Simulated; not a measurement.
**BSF: geometry and frequencies at several levels**

The task, for BSF: geometry and frequencies at several levels.

Method: the levels named in each step.

## Step 1: The structure to begin with

Bond lengths: F1–B2 1.286 Å, B2–S3 1.604 Å. Angles: F1–B2–S3 180.0°.

Coordinates:

```xyz
3

F     0.0000    0.0000   -1.3916
B     0.0000    0.0000   -0.1061
S     0.0000    0.0000    1.4976
```

## Step 2: A rough first relaxation, PBE-D4/def2-SVP

This run stands in another session on the same molecule. It ended at:

```xyz
3

F     0.0000    0.0000   -1.4043
B     0.0000    0.0000   -0.1107
S     0.0000    0.0000    1.5150
```

## Step 3: Relaxation, HF/STO-3G

The input, input.yaml:

```yaml
crystal:
  periodic: [false, false, false]
  atoms:
    - { symbol: F, position_ang: [0.0, 0.0, -1.40430443] }
    - { symbol: B, position_ang: [0.0, 0.0, -0.11067156] }
    - { symbol: S, position_ang: [0.0, 0.0, 1.51497599] }
basis:
  gaussian: { orbitals: STO-3G }
hamiltonian:
  xc: hf
relax:
  f_tol: 0.002
  max_steps: 150
```

Started as:

```console
dft run input.yaml --threads 2 --pin off --max-ram 5120MiB --backend cpu --events-out ev --progress --plain --runs-dir out
```

Output (excerpt; [...] marks lines left out):

```text
Warning: RAYON_NUM_THREADS=2 ignored (pool sized by the plan → 2); use --threads N
[...]
Functional definition: HF
[...]
254 factors; integrals over basis functions are off by at most 2.1e-5 eV
[...]
mean field -14031.29148105 eV, -515.6404511777 hartree, gradient 3.4e-5 eV, S^2 0.000000; 0 other end points of the search recorded, 0 dependent functions left out
[...]
reference -14031.29148105 eV, -515.6404511777 hartree; 15, 15 occupied and 4, 4 virtual orbitals, 254 factors
relax step   1: F+E_penalty+E_count = -14031.29148105 eV  Δ(F+E_penalty+E_count) = +0.000e0 eV  max|allowed force component| = 4.223e0 eV/Å  Δτ_max = 0.0000 Å  (25 SCF iters, accepted)
[...]
relax step   5: F+E_penalty+E_count = -14031.46837039 eV  Δ(F+E_penalty+E_count) = +3.338e-6 eV  max|allowed force component| = 2.669e-2 eV/Å  Δτ_max = 0.0003 Å  (29 SCF iters, rejected (line search))
[...]
relax step   6: F+E_penalty+E_count = -14031.46837425 eV  Δ(F+E_penalty+E_count) = -5.216e-7 eV  max|allowed force component| = 4.358e-6 eV/Å  Δτ_max = 0.0001 Å  (28 SCF iters, accepted)
254 factors; integrals over basis functions are off by at most 2.0e-5 eV
[...]
mean field -14031.46837425 eV, -515.6469518828 hartree, gradient 3.4e-6 eV, S^2 0.000000; 1 other end points of the search recorded, 0 dependent functions left out
[...]
reference -14031.46837425 eV, -515.6469518828 hartree; 15, 15 occupied and 4, 4 virtual orbitals, 254 factors
Total energy: -14031.46837425 eV, -515.6469518828 hartree
Atom 0 at    -0.000000     0.000000    -1.370244 Å, force     0.000000     0.000000    -0.000004 eV/Å
Atom 1 at     0.000000    -0.000000    -0.089942 Å, force     0.000000    -0.000000     0.000001 eV/Å
Atom 2 at     0.000000     0.000000     1.460186 Å, force    -0.000000     0.000000     0.000003 eV/Å
Dipole moment:    -0.000000    -0.000000    -0.233473 e Å
```

Run time: 6.4 s. Hardware: 2 threads of AMD EPYC (Zen 3), shared host; peak memory 0.093 GiB.

Step by step:

| step | E - E(step 1) (eV) | largest force component (eV/Å) |
| --- | --- | --- |
| 1 | 0.0000 | 4.2232 |
| 2 | -0.1605 | 1.4241 |
| 3 | -0.1767 | 0.1612 |
| 4 | -0.1769 | 0.0107 |
| 5 | -0.1769 | 0.0267 |
| 6 | -0.1769 | 0.0000 |

Step 1 is the start. Step 5 was tried and not accepted.

Before: Bond lengths: F1–B2 1.294 Å, B2–S3 1.626 Å. Angles: F1–B2–S3 180.0°.

After: Bond lengths: F1–B2 1.280 Å, B2–S3 1.550 Å. Angles: F1–B2–S3 180.0°.

## Step 4: Frequencies, HF/STO-3G

The input, input.yaml:

```yaml
crystal:
  periodic: [false, false, false]
  atoms:
    - { symbol: F, position_ang: [0.0, 0.0, -1.37024388] }
    - { symbol: B, position_ang: [0.0, 0.0, -0.0899422] }
    - { symbol: S, position_ang: [0.0, 0.0, 1.46018607] }
basis:
  gaussian: { orbitals: STO-3G }
hamiltonian:
  xc: hf
phonons: {}
```

Started as:

```console
dft run input.yaml --threads 2 --pin off --max-ram 5120MiB --backend cpu --events-out ev --progress --plain --runs-dir out
```

Output (excerpt; [...] marks lines left out):

```text
Warning: RAYON_NUM_THREADS=2 ignored (pool sized by the plan → 2); use --threads N
[...]
[... 1 set-up line as earlier in the session ...]
[...]
254 factors; integrals over basis functions are off by at most 1.6e-5 eV
[...]
mean field -14031.46836177 eV, -515.6469514242 hartree, gradient 2.3e-5 eV, S^2 0.000000; 0 other end points of the search recorded, 0 dependent functions left out
[...]
reference -14031.46836177 eV, -515.6469514242 hartree; 15, 15 occupied and 4, 4 virtual orbitals, 254 factors
[...]
254 factors; integrals over basis functions are off by at most 1.6e-5 eV
[...]
mean field -14031.46835618 eV, -515.6469512187 hartree, gradient 1.4e-6 eV, S^2 0.000000; 0 other end points of the search recorded, 0 dependent functions left out
[...]
reference -14031.46835618 eV, -515.6469512187 hartree; 15, 15 occupied and 4, 4 virtual orbitals, 254 factors
[...]
254 factors; integrals over basis functions are off by at most 1.6e-5 eV
[...]
mean field -14031.46815320 eV, -515.6469437594 hartree, gradient 1.4e-6 eV, S^2 0.000000; 0 other end points of the search recorded, 0 dependent functions left out
[...]
reference -14031.46815320 eV, -515.6469437594 hartree; 15, 15 occupied and 4, 4 virtual orbitals, 254 factors
[...]
254 factors; integrals over basis functions are off by at most 1.6e-5 eV
mean field -14031.46815150 eV, -515.6469436968 hartree, gradient 1.4e-6 eV, S^2 0.000000; 0 other end points of the search recorded, 0 dependent functions left out
[...]
reference -14031.46815150 eV, -515.6469436968 hartree; 15, 15 occupied and 4, 4 virtual orbitals, 254 factors
Total energy: -14031.46836177 eV, -515.6469514242 hartree
Atom 0 at     0.000000     0.000000    -1.370244 Å, force    -0.000000    -0.000000    -0.000006 eV/Å
Atom 1 at     0.000000     0.000000    -0.089942 Å, force     0.000000     0.000000     0.000016 eV/Å
Atom 2 at     0.000000     0.000000     1.460186 Å, force     0.000000    -0.000000    -0.000011 eV/Å
Dipole moment:     0.000000    -0.000000    -0.233473 e Å
Vibrations: 431.39 431.39 875.20 1964.96 cm⁻¹, zero-point energy 0.229553 eV
```

It took 9.2 s on 2 threads of AMD EPYC (Zen 3), shared host; peak memory 0.077 GiB.

Harmonic frequencies (cm⁻¹; negative: imaginary): 431, 431, 875, 1965.

## Step 5: Relaxation, HF/6-31G*

The input, input.yaml:

```yaml
crystal:
  periodic: [false, false, false]
  atoms:
    - { symbol: F, position_ang: [0.0, 0.0, -1.40430443] }
    - { symbol: B, position_ang: [0.0, 0.0, -0.11067156] }
    - { symbol: S, position_ang: [0.0, 0.0, 1.51497599] }
basis:
  gaussian: { orbitals: "6-31G*" }
hamiltonian:
  xc: hf
relax:
  f_tol: 0.002
  max_steps: 150
```

Started as:

```console
dft run input.yaml --threads 2 --pin off --max-ram 5120MiB --backend cpu --events-out ev --progress --plain --runs-dir out
```

Output (excerpt; [...] marks lines left out):

```text
Warning: RAYON_NUM_THREADS=2 ignored (pool sized by the plan → 2); use --threads N
[...]
[... 1 set-up line as earlier in the session ...]
[...]
467 factors; integrals over basis functions are off by at most 3.5e-4 eV
[...]
mean field -14196.42501307 eV, -521.7089965477 hartree, gradient 8.5e-6 eV, S^2 0.000000; 0 other end points of the search recorded, 0 dependent functions left out
[...]
reference -14196.42501307 eV, -521.7089965477 hartree; 15, 15 occupied and 34, 34 virtual orbitals, 467 factors
relax step   1: F+E_penalty+E_count = -14196.42501307 eV  Δ(F+E_penalty+E_count) = +0.000e0 eV  max|allowed force component| = 1.447e0 eV/Å  Δτ_max = 0.0000 Å  (29 SCF iters, accepted)
[...]
relax step   4: F+E_penalty+E_count = -14196.45021488 eV  Δ(F+E_penalty+E_count) = -1.129e-6 eV  max|allowed force component| = 3.705e-2 eV/Å  Δτ_max = 0.0005 Å  (18 SCF iters, accepted)
[...]
relax step   5: F+E_penalty+E_count = -14196.45022218 eV  Δ(F+E_penalty+E_count) = -7.301e-6 eV  max|allowed force component| = 3.278e-4 eV/Å  Δτ_max = 0.0002 Å  (18 SCF iters, accepted)
467 factors; integrals over basis functions are off by at most 2.9e-4 eV
mean field -14196.45022218 eV, -521.7099229654 hartree, gradient 2.3e-5 eV, S^2 0.000000; 1 other end points of the search recorded, 0 dependent functions left out
[...]
reference -14196.45022218 eV, -521.7099229654 hartree; 15, 15 occupied and 34, 34 virtual orbitals, 467 factors
Total energy: -14196.45022218 eV, -521.7099229654 hartree
Atom 0 at     0.000000    -0.000000    -1.382154 Å, force    -0.000000    -0.000000    -0.000110 eV/Å
Atom 1 at    -0.000000     0.000000    -0.113886 Å, force     0.000000     0.000000    -0.000218 eV/Å
Atom 2 at     0.000000    -0.000000     1.496040 Å, force    -0.000000    -0.000000     0.000328 eV/Å
Dipole moment:     0.000000    -0.000000    -0.392105 e Å
```

Run time: 8.7 s. Hardware: 2 threads of AMD EPYC (Zen 3), shared host; peak memory 0.099 GiB.

Step by step:

| step | energy from step 1 (eV) | largest force component (eV/Å) |
| --- | --- | --- |
| 1 | 0.0000 | 1.4469 |
| 2 | -0.0225 | 0.4773 |
| 3 | -0.0252 | 0.0315 |
| 4 | -0.0252 | 0.0370 |
| 5 | -0.0252 | 0.0003 |

Step 1 is the start.

Before: Bond lengths: F1–B2 1.294 Å, B2–S3 1.626 Å. Angles: F1–B2–S3 180.0°.

After: Bond lengths: F1–B2 1.268 Å, B2–S3 1.610 Å. Angles: F1–B2–S3 180.0°.

## Step 6: Frequencies, HF/6-31G*

The input, input.yaml:

```yaml
crystal:
  periodic: [false, false, false]
  atoms:
    - { symbol: F, position_ang: [0.0, 0.0, -1.38215413] }
    - { symbol: B, position_ang: [0.0, 0.0, -0.11388594] }
    - { symbol: S, position_ang: [0.0, 0.0, 1.49604007] }
basis:
  gaussian: { orbitals: "6-31G*" }
hamiltonian:
  xc: hf
phonons: {}
```

Started as:

```console
dft run input.yaml --threads 2 --pin off --max-ram 5120MiB --backend cpu --events-out ev --progress --plain --runs-dir out
```

Output (excerpt; [...] marks lines left out):

```text
Warning: RAYON_NUM_THREADS=2 ignored (pool sized by the plan → 2); use --threads N
[...]
[... 1 set-up line as earlier in the session ...]
[...]
467 factors; integrals over basis functions are off by at most 2.9e-4 eV
[...]
mean field -14196.45022216 eV, -521.7099229648 hartree, gradient 7.4e-6 eV, S^2 0.000000; 0 other end points of the search recorded, 0 dependent functions left out
[...]
reference -14196.45022216 eV, -521.7099229648 hartree; 15, 15 occupied and 34, 34 virtual orbitals, 467 factors
[...]
467 factors; integrals over basis functions are off by at most 2.9e-4 eV
[...]
mean field -14196.45021594 eV, -521.7099227361 hartree, gradient 1.5e-6 eV, S^2 0.000000; 0 other end points of the search recorded, 0 dependent functions left out
[...]
reference -14196.45021594 eV, -521.7099227361 hartree; 15, 15 occupied and 34, 34 virtual orbitals, 467 factors
[...]
467 factors; integrals over basis functions are off by at most 2.9e-4 eV
[...]
mean field -14196.45007824 eV, -521.7099176757 hartree, gradient 9.4e-7 eV, S^2 0.000000; 0 other end points of the search recorded, 0 dependent functions left out
[...]
reference -14196.45007824 eV, -521.7099176757 hartree; 15, 15 occupied and 34, 34 virtual orbitals, 467 factors
[...]
467 factors; integrals over basis functions are off by at most 2.9e-4 eV
mean field -14196.45007534 eV, -521.7099175692 hartree, gradient 9.8e-7 eV, S^2 0.000000; 0 other end points of the search recorded, 0 dependent functions left out
[...]
reference -14196.45007534 eV, -521.7099175692 hartree; 15, 15 occupied and 34, 34 virtual orbitals, 467 factors
Total energy: -14196.45022216 eV, -521.7099229648 hartree
Atom 0 at     0.000000     0.000000    -1.382154 Å, force    -0.000000    -0.000000    -0.000110 eV/Å
Atom 1 at     0.000000     0.000000    -0.113886 Å, force    -0.000000     0.000000    -0.000221 eV/Å
Atom 2 at     0.000000     0.000000     1.496040 Å, force     0.000000     0.000000     0.000331 eV/Å
Dipole moment:     0.000000     0.000000    -0.392105 e Å
Vibrations: 446.20 446.20 785.81 1753.77 cm⁻¹, zero-point energy 0.212756 eV
```

It took 22 s on 2 threads of AMD EPYC (Zen 3), shared host; peak memory 0.092 GiB.

Harmonic frequencies (cm⁻¹; negative: imaginary): 446, 446, 786, 1754.

## Step 7: Relaxation, LDA/def2-SVP

The input, input.yaml:

```yaml
crystal:
  periodic: [false, false, false]
  atoms:
    - { symbol: F, position_ang: [0.0, 0.0, -1.40430443] }
    - { symbol: B, position_ang: [0.0, 0.0, -0.11067156] }
    - { symbol: S, position_ang: [0.0, 0.0, 1.51497599] }
basis:
  gaussian: { orbitals: def2-SVP }
hamiltonian:
  xc: lda
relax:
  f_tol: 0.002
  max_steps: 150
```

Started as:

```console
dft run input.yaml --threads 2 --pin off --max-ram 5120MiB --backend cpu --events-out ev --progress --plain --runs-dir out
```

Output (excerpt; [...] marks lines left out):

```text
Warning: RAYON_NUM_THREADS=2 ignored (pool sized by the plan → 2); use --threads N
[...]
Functional definition: SPW92
[...]
507 factors; their error is unknown
[...]
mean field -14162.31135633 eV, -520.4553427856 hartree, gradient 1.2e-5 eV, S^2 0.000000; 0 other end points of the search recorded, 0 dependent functions left out
[...]
reference -14162.31137819 eV, -520.4553435890 hartree; 15, 15 occupied and 31, 31 virtual orbitals, 507 factors
relax step   1: F+E_penalty+E_count = -14162.31135633 eV  Δ(F+E_penalty+E_count) = +0.000e0 eV  max|allowed force component| = 6.690e-1 eV/Å  Δτ_max = 0.0000 Å  (23 SCF iters, accepted)
[...]
relax step   5: F+E_penalty+E_count = -14162.31758759 eV  Δ(F+E_penalty+E_count) = -7.284e-7 eV  max|allowed force component| = 2.148e-3 eV/Å  Δτ_max = 0.0001 Å  (17 SCF iters, accepted)
[...]
relax step   6: F+E_penalty+E_count = -14162.31758764 eV  Δ(F+E_penalty+E_count) = -4.916e-8 eV  max|allowed force component| = 6.487e-6 eV/Å  Δτ_max = 0.0000 Å  (18 SCF iters, accepted)
507 factors; their error is unknown
mean field -14162.31758764 eV, -520.4555717822 hartree, gradient 7.4e-6 eV, S^2 0.000000; 1 other end points of the search recorded, 0 dependent functions left out
[...]
reference -14162.31760950 eV, -520.4555725856 hartree; 15, 15 occupied and 31, 31 virtual orbitals, 507 factors
Total energy: -14162.31760950 eV, -520.4555725856 hartree
Atom 0 at    -0.000000     0.000000    -1.392785 Å, force    -0.000000    -0.000000    -0.000002 eV/Å
Atom 1 at     0.000000    -0.000000    -0.111898 Å, force     0.000000     0.000000    -0.000005 eV/Å
Atom 2 at    -0.000000     0.000000     1.504683 Å, force    -0.000000    -0.000000     0.000006 eV/Å
Dipole moment:    -0.000000    -0.000000    -0.237041 e Å
```

Run time: 12 s. Hardware: 2 threads of AMD EPYC (Zen 3), shared host; peak memory 0.11 GiB.

Step by step:

```csv
step,energy from step 1 (eV),largest force component (eV/Å)
1,0.0000,0.6690
2,-0.0053,0.2520
3,-0.0062,0.0091
4,-0.0062,0.0147
5,-0.0062,0.0021
6,-0.0062,0.0000
```

Step 1 is the start. Step 4 was tried and not accepted.

Before: Bond lengths: F1–B2 1.294 Å, B2–S3 1.626 Å. Angles: F1–B2–S3 180.0°.

After: Bond lengths: F1–B2 1.281 Å, B2–S3 1.617 Å. Angles: F1–B2–S3 180.0°.

## Step 8: Frequencies, LDA/def2-SVP

The input, input.yaml:

```yaml
crystal:
  periodic: [false, false, false]
  atoms:
    - { symbol: F, position_ang: [0.0, 0.0, -1.39278526] }
    - { symbol: B, position_ang: [0.0, 0.0, -0.11189781] }
    - { symbol: S, position_ang: [0.0, 0.0, 1.50468308] }
basis:
  gaussian: { orbitals: def2-SVP }
hamiltonian:
  xc: lda
phonons: {}
```

Started as:

```console
dft run input.yaml --threads 2 --pin off --max-ram 5120MiB --backend cpu --events-out ev --progress --plain --runs-dir out
```

Output (excerpt; [...] marks lines left out):

```text
Warning: RAYON_NUM_THREADS=2 ignored (pool sized by the plan → 2); use --threads N
[...]
[... 1 set-up line as earlier in the session ...]
[...]
507 factors; their error is unknown
[...]
mean field -14162.31758764 eV, -520.4555717822 hartree, gradient 8.9e-6 eV, S^2 0.000000; 0 other end points of the search recorded, 0 dependent functions left out
[...]
reference -14162.31760950 eV, -520.4555725856 hartree; 15, 15 occupied and 31, 31 virtual orbitals, 507 factors
[...]
507 factors; their error is unknown
[...]
mean field -14162.31758290 eV, -520.4555716080 hartree, gradient 5.9e-7 eV, S^2 0.000000; 0 other end points of the search recorded, 0 dependent functions left out
[...]
reference -14162.31760477 eV, -520.4555724115 hartree; 15, 15 occupied and 31, 31 virtual orbitals, 507 factors
[...]
507 factors; their error is unknown
[...]
507 factors; their error is unknown
mean field -14162.31744844 eV, -520.4555666666 hartree, gradient 1.0e-6 eV, S^2 0.000000; 0 other end points of the search recorded, 0 dependent functions left out
[...]
reference -14162.31747031 eV, -520.4555674703 hartree; 15, 15 occupied and 31, 31 virtual orbitals, 507 factors
[...]
507 factors; their error is unknown
mean field -14162.31744724 eV, -520.4555666224 hartree, gradient 2.8e-6 eV, S^2 0.000000; 0 other end points of the search recorded, 0 dependent functions left out
[...]
reference -14162.31746909 eV, -520.4555674256 hartree; 15, 15 occupied and 31, 31 virtual orbitals, 507 factors
Total energy: -14162.31760950 eV, -520.4555725856 hartree
Atom 0 at     0.000000     0.000000    -1.392785 Å, force    -0.000000    -0.000000    -0.000001 eV/Å
Atom 1 at     0.000000     0.000000    -0.111898 Å, force     0.000000     0.000000    -0.000006 eV/Å
Atom 2 at     0.000000     0.000000     1.504683 Å, force    -0.000000    -0.000000     0.000007 eV/Å
Dipole moment:    -0.000000     0.000000    -0.237042 e Å
Vibrations: 390.28 390.29 747.70 1721.71 cm⁻¹, zero-point energy 0.201473 eV
```

Run time: 19 s. Hardware: 2 threads of AMD EPYC (Zen 3), shared host; peak memory 0.097 GiB.

Harmonic frequencies (cm⁻¹; negative: imaginary): 390, 390, 748, 1722.

## Step 9: Relaxation, PBE-D4/def2-SVP

The input, input.yaml:

```yaml
crystal:
  periodic: [false, false, false]
  atoms:
    - { symbol: F, position_ang: [0.0, 0.0, -1.40430443] }
    - { symbol: B, position_ang: [0.0, 0.0, -0.11067156] }
    - { symbol: S, position_ang: [0.0, 0.0, 1.51497599] }
basis:
  gaussian: { orbitals: def2-SVP }
hamiltonian:
  xc: pbe
  dispersion: d4
relax:
  f_tol: 0.002
  max_steps: 150
```

Started as:

```console
dft run input.yaml --threads 2 --pin off --max-ram 5120MiB --backend cpu --events-out ev --progress --plain --runs-dir out
```

Output (excerpt; [...] marks lines left out):

```text
Warning: RAYON_NUM_THREADS=2 ignored (pool sized by the plan → 2); use --threads N
[...]
Functional definition: PBE
[...]
507 factors; their error is unknown
[...]
mean field -14216.10239419 eV, -522.4321269662 hartree, gradient 1.4e-5 eV, S^2 0.000000; 0 other end points of the search recorded, 0 dependent functions left out
[...]
reference -14216.10241736 eV, -522.4321278175 hartree; 15, 15 occupied and 31, 31 virtual orbitals, 507 factors
relax step   1: F+E_penalty+E_count = -14216.14869253 eV  Δ(F+E_penalty+E_count) = +0.000e0 eV  max|allowed force component| = 2.460e-2 eV/Å  Δτ_max = 0.0000 Å  (23 SCF iters, accepted)
[...]
relax step   2: F+E_penalty+E_count = -14216.14869611 eV  Δ(F+E_penalty+E_count) = -3.576e-6 eV  max|allowed force component| = 1.141e-2 eV/Å  Δτ_max = 0.0001 Å  (17 SCF iters, accepted)
[...]
relax step   3: F+E_penalty+E_count = -14216.14869708 eV  Δ(F+E_penalty+E_count) = -9.759e-7 eV  max|allowed force component| = 9.258e-6 eV/Å  Δτ_max = 0.0001 Å  (18 SCF iters, accepted)
507 factors; their error is unknown
[...]
mean field -14216.10240043 eV, -522.4321271955 hartree, gradient 2.2e-5 eV, S^2 0.000000; 1 other end points of the search recorded, 0 dependent functions left out
[...]
reference -14216.10242360 eV, -522.4321280470 hartree; 15, 15 occupied and 31, 31 virtual orbitals, 507 factors
Total energy: -14216.14872025 eV, -522.4338294176 hartree
Atom 0 at     0.000000    -0.000000    -1.404364 Å, force     0.000000    -0.000000     0.000004 eV/Å
Atom 1 at    -0.000000     0.000000    -0.110863 Å, force    -0.000000     0.000000    -0.000009 eV/Å
Atom 2 at     0.000000    -0.000000     1.515227 Å, force     0.000000    -0.000000     0.000005 eV/Å
Dipole moment:     0.000000     0.000000    -0.243846 e Å
```

It took 7.6 s on 2 threads of AMD EPYC (Zen 3), shared host; peak memory 0.11 GiB.

Step by step:

```
step  E - E(step 1) (eV)  largest force component (eV/Å)
   1              0.0000                          0.0246
   2              0.0000                          0.0114
   3              0.0000                          0.0000
```

Step 1 is the start.

Before: Bond lengths: F1–B2 1.294 Å, B2–S3 1.626 Å. Angles: F1–B2–S3 180.0°.

After: Bond lengths: F1–B2 1.294 Å, B2–S3 1.626 Å. Angles: F1–B2–S3 180.0°.

[end of part 1 of 2]
